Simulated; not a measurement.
Born–Oppenheimer molecular dynamics of BH3O (5 atoms, charge 0, multiplicity 1). It starts from a relaxed structure.

Computed with RKS PBE/def2-SVPD.

```json
{
  "ensemble": "NVE (velocity Verlet)",
  "time step": "0.5 fs",
  "steps asked": "500",
  "starting velocities drawn for": "700 K",
  "seed": "11637"
}
```

Frames 0.5 fs apart, positions in Å, forces in eV/Å.

Velocities at 240.0 fs (Å/ps):

```
B -5.25 0.87 -9.16
O 2.63 -2.25 5.85
H -14.68 23.66 -16.08
H 22.37 10.20 8.91
H 6.93 -7.56 12.56
```

```xyz
5
Properties=species:S:1:pos:R:3:forces:R:3 time_fs=240.0 energy_less_start_eV=0.068 T=528
B -0.025 -0.004 -0.003 1.22 -0.39 -0.08
O 0.005 -0.128 1.371 -0.41 0.22 -0.89
H -0.901 -0.154 1.738 0.21 -0.03 0.04
H 1.103 0.022 -0.601 -1.04 0.08 0.67
H -1.063 -0.018 -0.651 0.02 0.13 0.26
5
Properties=species:S:1:pos:R:3:forces:R:3 time_fs=240.5 energy_less_start_eV=0.085 T=484
B -0.028 -0.004 -0.008 1.58 -0.41 0.28
O 0.006 -0.129 1.374 -0.62 0.27 -1.10
H -0.908 -0.142 1.730 0.36 -0.06 0.03
H 1.113 0.028 -0.596 -1.17 0.06 0.66
H -1.059 -0.022 -0.645 -0.15 0.13 0.13
5
Properties=species:S:1:pos:R:3:forces:R:3 time_fs=241.0 energy_less_start_eV=0.104 T=435
B -0.030 -0.004 -0.012 1.90 -0.42 0.64
O 0.008 -0.130 1.377 -0.80 0.33 -1.29
H -0.914 -0.130 1.722 0.49 -0.09 0.03
H 1.121 0.033 -0.589 -1.25 0.04 0.63
H -1.056 -0.025 -0.638 -0.33 0.14 -0.01
5
Properties=species:S:1:pos:R:3:forces:R:3 time_fs=241.5 energy_less_start_eV=0.122 T=389
B -0.032 -0.003 -0.017 2.15 -0.42 0.99
O 0.009 -0.131 1.379 -0.95 0.38 -1.47
H -0.919 -0.119 1.714 0.58 -0.12 0.05
H 1.125 0.038 -0.580 -1.28 0.03 0.57
H -1.054 -0.028 -0.631 -0.50 0.14 -0.14
5
Properties=species:S:1:pos:R:3:forces:R:3 time_fs=242.0 energy_less_start_eV=0.137 T=350
B -0.033 -0.003 -0.021 2.32 -0.42 1.32
O 0.010 -0.132 1.381 -1.05 0.42 -1.64
H -0.923 -0.108 1.706 0.63 -0.16 0.08
H 1.126 0.044 -0.571 -1.26 0.01 0.49
H -1.053 -0.031 -0.625 -0.64 0.14 -0.26
5
Properties=species:S:1:pos:R:3:forces:R:3 time_fs=242.5 energy_less_start_eV=0.148 T=323
B -0.034 -0.003 -0.025 2.39 -0.43 1.63
O 0.011 -0.133 1.383 -1.10 0.47 -1.80
H -0.925 -0.097 1.699 0.63 -0.19 0.12
H 1.124 0.049 -0.560 -1.19 0.00 0.39
H -1.053 -0.033 -0.619 -0.73 0.14 -0.34
5
Properties=species:S:1:pos:R:3:forces:R:3 time_fs=243.0 energy_less_start_eV=0.153 T=308
B -0.034 -0.003 -0.028 2.35 -0.43 1.90
O 0.011 -0.134 1.385 -1.09 0.50 -1.95
H -0.926 -0.087 1.691 0.58 -0.21 0.18
H 1.119 0.055 -0.548 -1.06 -0.01 0.26
H -1.055 -0.035 -0.614 -0.78 0.14 -0.39
5
Properties=species:S:1:pos:R:3:forces:R:3 time_fs=243.5 energy_less_start_eV=0.155 T=303
B -0.033 -0.004 -0.031 2.18 -0.43 2.13
O 0.011 -0.134 1.387 -1.03 0.53 -2.08
H -0.925 -0.077 1.685 0.48 -0.23 0.24
H 1.112 0.060 -0.535 -0.88 -0.01 0.12
H -1.059 -0.037 -0.609 -0.76 0.14 -0.40
5
Properties=species:S:1:pos:R:3:forces:R:3 time_fs=244.0 energy_less_start_eV=0.155 T=302
B -0.033 -0.004 -0.034 1.89 -0.43 2.32
O 0.012 -0.135 1.388 -0.93 0.55 -2.20
H -0.923 -0.068 1.678 0.34 -0.25 0.31
H 1.102 0.066 -0.523 -0.63 -0.02 -0.04
H -1.065 -0.038 -0.606 -0.67 0.14 -0.38
5
Properties=species:S:1:pos:R:3:forces:R:3 time_fs=244.5 energy_less_start_eV=0.157 T=298
B -0.031 -0.004 -0.036 1.48 -0.43 2.47
O 0.012 -0.136 1.389 -0.79 0.56 -2.31
H -0.920 -0.059 1.673 0.18 -0.26 0.39
H 1.091 0.071 -0.510 -0.34 -0.01 -0.22
H -1.073 -0.039 -0.604 -0.53 0.15 -0.33
5
Properties=species:S:1:pos:R:3:forces:R:3 time_fs=245.0 energy_less_start_eV=0.162 T=284
B -0.030 -0.005 -0.037 0.98 -0.44 2.60
O 0.012 -0.136 1.389 -0.64 0.56 -2.39
H -0.917 -0.051 1.668 0.01 -0.26 0.45
H 1.080 0.077 -0.498 0.00 0.00 -0.41
H -1.081 -0.039 -0.602 -0.35 0.15 -0.26
5
Properties=species:S:1:pos:R:3:forces:R:3 time_fs=245.5 energy_less_start_eV=0.173 T=256
B -0.028 -0.005 -0.038 0.42 -0.45 2.70
O 0.012 -0.137 1.389 -0.49 0.56 -2.44
H -0.914 -0.044 1.665 -0.15 -0.27 0.51
H 1.068 0.082 -0.487 0.36 0.01 -0.60
H -1.091 -0.040 -0.602 -0.15 0.15 -0.17
```

Of the whole run (250 fs, mean temperature of the second half 347 K): The conserved energy stayed within 0.39 meV per atom of its start (net change 0.15 meV per atom), so the integration is sound. Over the second half the temperature averaged 0.50 of the 700 K drawn at the start: a run that starts near a minimum puts about half its kinetic energy into the potential. A run of 0.25 ps of so small a system gives no equilibrium averages.

Time of the run: 7 min on 1 thread of Arm Neoverse V2, on a shared host, peak memory 0.093 GiB.
